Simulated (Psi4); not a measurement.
# AlH2OF (SMILES [OH][AlH][F]) at HF-3c/MINIX, part 2 of 2

Psi4 1.11. The steps go on from the part before.

### Step 3. The distorted shape at the same level

Contents of alfh2o.xyz:

```xyz
5
AlFH2O
O     -1.144038     0.896899    -0.634439
Al     0.350652     0.431979    -0.163069
F      0.778780    -1.566900     0.912060
H     -1.993458     1.199759    -0.921499
H      1.518782     1.322619    -0.421729
```

Contents of calc.py:

```python
import psi4

psi4.set_memory(1600000000)
psi4.set_num_threads(1)
psi4.set_output_file('run.log', False)

with open('alfh2o.xyz') as f:
    atoms = ''.join(f.readlines()[2:])
geom = psi4.geometry('0 1\n' + atoms + '')

psi4.set_options({
    'reference': 'rks',
    'scf_type': 'direct',
})

E = psi4.gradient('hf-3c')
print('gradient / Eh bohr^-1')
print(E.np.round(6))
```

Started as:

```sh
$ python calc.py
```

run.log:

```text
[ 0.04608049  0.09373226 -0.03999754]
 [ 0.0227286  -0.09776707  0.05290918]
 [ 0.01516179 -0.00210286  0.0034806 ]
 [-0.02801517 -0.01451685  0.00284096]]

    h
    h
    h

    -----------------------------------------------------------------------

    Memory:     1.5 GiB
    Threads:    1
                ecpint, einsums, f̶o̶r̶t̶e̶, gauxc, gcp, g̶d̶m̶a̶, geometric, g̶p̶u̶_̶d̶f̶c̶c̶,
                i̶n̶t̶e̶g̶r̶a̶t̶o̶r̶x̶x̶, i̶p̶i̶, libefp, m̶d̶i̶, m̶p̶2̶d̶, m̶r̶c̶c̶, ooo,
                o̶p̶e̶n̶f̶e̶r̶m̶i̶o̶n̶p̶s̶i̶4̶, pcmsolver, p̶s̶i̶4̶f̶o̶c̶k̶c̶i̶, p̶s̶i̶x̶a̶s̶,
                p̶y̶e̶i̶n̶s̶u̶m̶s̶, r̶e̶s̶p̶, s̶i̶m̶i̶n̶t̶, s̶n̶s̶m̶p̶2̶,
                v̶2̶r̶d̶m̶_̶c̶a̶s̶s̶c̶f̶

gradient() will perform analytic gradient computation.

   => Loading Basis Set <=

    Name: MINIX
    Role: ORBITAL
    Keyword: BASIS

   => HF3C: Empirical Dispersion <=

        s6 =       1.000000
        s8 =       0.877700
        a1 =       0.417100
        a2 =       2.914900

         ---------------------------------------------------------
                                   SCF
                              RKS Reference
                        1 Threads,   1525 MiB Core
         ---------------------------------------------------------

  ==> Geometry <==

    Molecular point group: c1
    Full point group: C1

    Geometry (in Angstrom), charge = 0, multiplicity = 1:

       Center              X                  Y                   Z               Mass
    ------------   -----------------  -----------------  -----------------  -----------------
         O           -1.229668301859     0.916045609956    -0.656728160128    15.994914619570
         AL           0.265021698141     0.451125609956    -0.185358160128    26.981538530000
         F            0.693149698141    -1.547753390044     0.889770839872    18.998403162730
         H           -2.079088301859     1.218905609956    -0.943788160128     1.007825032230
         H            1.433151698141     1.341765609956    -0.444018160128     1.007825032230

  Running in c1 symmetry.

  Rotational constants: A =      0.99698  B =      0.14479  C =      0.12643 [cm^-1]
  Rotational constants: A =  29888.60343  B =   4340.79506  C =   3790.31871 [MHz]
  Nuclear repulsion =   87.421888710194608

  Charge       = 0
  Multiplicity = 1
  Electrons    = 32
  Nalpha       = 16
  Nbeta        = 16

  ==> Algorithm <==

  SCF Algorithm Type is DIRECT.
  DIIS enabled.
  MOM disabled.
  Fractional occupation disabled.
  Guess Type is SAD.
  Energy threshold   = 1.00e-08
  Density threshold  = 1.00e-08
  Integral threshold = 1.00e-12

  ==> Primary Basis <==

  Basis Set: MINIX
    Blend: MINIX
    Number of shells: 14
    Number of basis functions: 26
    Number of Cartesian functions: 27
    Spherical Harmonics?: true
    Max angular momentum: 2

   => Loading Basis Set <=

    Name: (MINIX AUX)
    Role: JKFIT
    Keyword: DF_BASIS_SCF

  Starting with a DF guess...

  ==> Integral Setup <==

  DFHelper Memory: AOs need 0.002 GiB; user supplied 1.118 GiB.
  SCF_SUBTYPE=INCORE selected. In-core MEM_DF algorithm will be used.
  Using in-core AOs.

  ==> MemDFJK: Density-Fitted J/K Matrices <==

    J tasked:                   Yes
    K tasked:                   Yes
    wK tasked:                   No
    Memory [MiB]:              1144
    Algorithm:                 Core
    Schwarz Cutoff:           1E-12
    Mask sparsity (%):       0.8876
    Fitting Condition:        1E-10

   => Auxiliary Basis Set <=

  Basis Set: (MINIX AUX)
    Blend: DEF2-UNIVERSAL-JKFIT
    Number of shells: 100
    Number of basis functions: 318
    Number of Cartesian functions: 381
    Spherical Harmonics?: true
    Max angular momentum: 4

  Minimum eigenvalue in the overlap matrix is 1.9446731547E-01.
  Reciprocal condition number of the overlap matrix is 9.5324314544E-02.
    Using symmetric orthogonalization.

  ==> Pre-Iterations <==

  SCF Guess: Superposition of Atomic Densities via on-the-fly atomic UHF (no occupation information).

   -------------------------
    Irrep   Nso     Nmo
   -------------------------
     A         26      26
   -------------------------
    Total      26      26
   -------------------------

  ==> Iterations <==

                           Total Energy        Delta E     RMS |[F,P]|

   @DF-RKS iter SAD:  -413.31299419265372   -4.13313e+02   0.00000e+00
   @DF-RKS iter   1:  -414.87111514388403   -1.55812e+00   1.19218e-02 DIIS/ADIIS
   @DF-RKS iter   2:  -414.97272919840862   -1.01614e-01   4.10602e-03 DIIS/ADIIS
   @DF-RKS iter   3:  -414.98185043678228   -9.12124e-03   9.42262e-04 DIIS/ADIIS
   @DF-RKS iter   4:  -414.98307483671084   -1.22440e-03   3.06328e-04 DIIS/ADIIS
   @DF-RKS iter   5:  -414.98325707586838   -1.82239e-04   9.60886e-05 DIIS
   @DF-RKS iter   6:  -414.98327581382915   -1.87380e-05   1.36991e-05 DIIS
   @DF-RKS iter   7:  -414.98327605077725   -2.36948e-07   2.37930e-06 DIIS
   @DF-RKS iter   8:  -414.98327605818656   -7.40931e-09   6.49919e-07 DIIS
   @DF-RKS iter   9:  -414.98327605883202   -6.45457e-10   1.15332e-07 DIIS
   @DF-RKS iter  10:  -414.98327605885362   -2.16005e-11   3.09498e-08 DIIS
   @DF-RKS iter  11:  -414.98327605885549   -1.87583e-12   9.97646e-09 DIIS

  DF guess converged.

  ==> DirectJK: Integral-Direct J/K Matrices <==

    J tasked:                  Yes
    K tasked:                  Yes
    wK tasked:                  No
    Integrals threads:           1
    Screening Type:           CSAM
    Screening Cutoff:        1E-12
    Incremental Fock:           No

   @RKS iter  12:  -414.98359042490705   -4.14984e+02   3.67292e-06 DIIS
   @RKS iter  13:  -414.98359043351616   -8.60911e-09   8.95643e-07 DIIS
   @RKS iter  14:  -414.98359043432657   -8.10417e-10   3.58643e-07 DIIS
   @RKS iter  15:  -414.98359043448221   -1.55637e-10   1.26045e-07 DIIS
   @RKS iter  16:  -414.98359043451325   -3.10365e-11   3.31371e-08 DIIS
   @RKS iter  17:  -414.98359043451512   -1.87583e-12   6.64165e-09 DIIS
  Energy and wave function converged.

  ==> Post-Iterations <==

    Orbital Energies [Eh]
    ---------------------

    Doubly Occupied:

       1A    -58.113034     2A    -25.744836     3A    -20.316124
       4A     -4.911575     5A     -3.198914     6A     -3.196443
       7A     -3.194112     8A     -1.325493     9A     -1.298907
      10A     -0.717623    11A     -0.527490    12A     -0.502528
      13A     -0.494142    14A     -0.421422    15A     -0.420544
      16A     -0.384925

    Virtual:

      17A      0.108560    18A      0.147585    19A      0.270176
      20A      0.419372    21A      0.597661    22A      0.632583
      23A      0.681101    24A      0.706847    25A      0.995545
      26A      1.136837

    Final Occupation by Irrep:
              A
    DOCC [    16 ]
    NA   [    16 ]
    NB   [    16 ]

  @RKS Final Energy:  -414.98359043451512

   => Energetics <=

    Nuclear Repulsion Energy =             87.4218887101946081
    One-Electron Energy =                -755.2540033262653196
    Two-Electron Energy =                 252.8588883048709590
    Total Energy =                       -414.9835904345151221

Computation Completed

Properties will be evaluated at   0.000000,   0.000000,   0.000000 [a0]

Properties computed using the SCF density matrix

 Multipole Moments:

 ------------------------------------------------------------------------------------
     Multipole            Electronic (a.u.)      Nuclear  (a.u.)        Total (a.u.)
 ------------------------------------------------------------------------------------

 L = 1.  Multiply by 2.5417464519 to convert [e a0] to [Debye]
 Dipole X            :          0.6977793           -1.5111264           -0.8133471
 Dipole Y            :         -2.1632943            3.4466498            1.2833555
 Dipole Z            :          1.1927553           -1.9716460           -0.7788907
 Magnitude           :                                                    1.7073973

 ------------------------------------------------------------------------------------

	total time  =          2 seconds =       0.03 minutes

         ------------------------------------------------------------
                                   SCF GRAD
         ------------------------------------------------------------

  ==> Geometry <==

    Molecular point group: c1
    Full point group: C1

    Geometry (in Angstrom), charge = 0, multiplicity = 1:

       Center              X                  Y                   Z               Mass
    ------------   -----------------  -----------------  -----------------  -----------------
         O           -1.229668301859     0.916045609956    -0.656728160128    15.994914619570
         AL           0.265021698141     0.451125609956    -0.185358160128    26.981538530000
         F            0.693149698141    -1.547753390044     0.889770839872    18.998403162730
         H           -2.079088301859     1.218905609956    -0.943788160128     1.007825032230
         H            1.433151698141     1.341765609956    -0.444018160128     1.007825032230

  Nuclear repulsion =   87.421888710194608

  ==> Basis Set <==

  Basis Set: MINIX
    Blend: MINIX
    Number of shells: 14
    Number of basis functions: 26
    Number of Cartesian functions: 27
    Spherical Harmonics?: true
    Max angular momentum: 2

  ==> DirectJKGrad: Integral-Direct SCF Gradients <==

    Gradient:                    1
    J tasked:                  Yes
    K tasked:                  Yes
    wK tasked:                  No
    Integrals threads:           1
    Schwarz Cutoff:          1E-12

  -Total Gradient:
     Atom            X                  Y                   Z
    ------   -----------------  -----------------  -----------------
       1       -0.055955709513     0.020654522969    -0.019233204173
       2        0.046080485520     0.093732258226    -0.039997539806
       3        0.022728601955    -0.097767070828     0.052909178451
       4        0.015161791415    -0.002102857023     0.003480603911
       5       -0.028015169377    -0.014516853346     0.002840961619

	total time  =          0 seconds =       0.00 minutes
```

On the terminal:

```text
gradient / Eh bohr^-1
[[-0.055956  0.020655 -0.019233]
 [ 0.04608   0.093732 -0.039998]
 [ 0.022729 -0.097767  0.052909]
 [ 0.015162 -0.002103  0.003481]
 [-0.028015 -0.014517  0.002841]]
```

Wall time 3 s (1 thread of Intel Xeon 6975P-C (Granite Rapids), shared host); peak memory 0.2 GiB.

### Step 4. What came out

This closing draws on all 2 parts.

At HF-3c/MINIX:

| quantity | value |
| --- | --- |
| first shape: total energy | -415.11902 Eh |
| first shape: dipole moment | 2.42 D |
| first shape: HOMO energy | -12.08 eV |
| first shape: LUMO energy | 4.25 eV |
| first shape: HOMO–LUMO gap | 16.34 eV |
| first shape: largest force on an atom | 3.650 eV/Å |
| distorted shape: total energy | -414.98359 Eh |
| distorted shape: dipole moment | 4.34 D |
| distorted shape: HOMO energy | -10.47 eV |
| distorted shape: LUMO energy | 2.95 eV |
| distorted shape: HOMO–LUMO gap | 13.43 eV |
| distorted shape: largest force on an atom | 5.835 eV/Å |
| energy change with the Al2–F3 bond stretched from 1.650 to 2.310 Å | 3.685 eV |

With the Al2–F3 bond stretched from 1.650 to 2.310 Å the energy rises by 3.69 eV (356 kJ/mol). The first shape isn't relaxed at this level, so the change isn't measured from a minimum. The minimal basis adds a large error of its own. The largest force (first shape) is 3.65 eV/Å: the shape isn't a stationary point for this species at this level.
